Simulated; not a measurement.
The first iterations of a band of ClH4NSi (7 atoms, charge 0, multiplicity 1).

Computed with RKS PBE0-D4/def2-SVP.

```json
{
  "movable images": "9",
  "climbing image": "yes",
  "spring": "5.0 eV/Å²",
  "optimiser": "quadratic models (default)",
  "start path": "through a guess of the saddle point",
  "force threshold": "0.03 eV/Å",
  "iteration limit": "60",
  "end points": "relaxed"
}
```

First end point:

```xyz
7
Properties=species:S:1:pos:R:3
Si 0.226 0.059 0.001
Cl 0.513 0.099 2.068
H 1.584 0.100 -0.604
N -0.685 1.366 -0.629
H -1.685 1.412 -0.463
H -0.281 2.295 -0.667
H -0.503 -1.202 -0.293
```

Last end point:

```xyz
7
Properties=species:S:1:pos:R:3
Si -0.218 -0.515 -0.486
Cl 1.934 1.237 1.653
H 1.495 0.176 1.007
N -0.816 1.082 -0.461
H -1.620 1.452 -0.959
H -0.345 1.786 0.103
H -1.263 -1.089 -1.444
```

| iteration | highest image above the first end (eV) | largest band force component (eV/Å) |
| --- | --- | --- |
| 1 | 3.862 | 3.135 |
| 2 | 3.056 | 1.425 |
| 3 | 3.147 | 1.855 |
| 4 | 3.071 | 1.617 |
| 5 | 2.943 | 1.466 |
| 6 | 2.987 | 0.925 |
| 7 | 2.926 | 0.928 |
| 8 | 2.884 | 0.365 |

Q: Does the band converge within its limit, and where does its top end?

A: It converged. It ended after 24 iterations with the highest image 2.772 eV above the first end. A vibrational analysis at the climbing image gives one clearly imaginary mode, 724i cm⁻¹: a first-order saddle point. The orbitals stay closed-shell, which can raise the energy where a bond breaks towards radicals; this wasn't checked here.

Run time: 3.8 min on 1 thread of Intel(R) Xeon(R) 6975P-C (Granite Rapids) (shared host), peak memory 0.14 GiB.
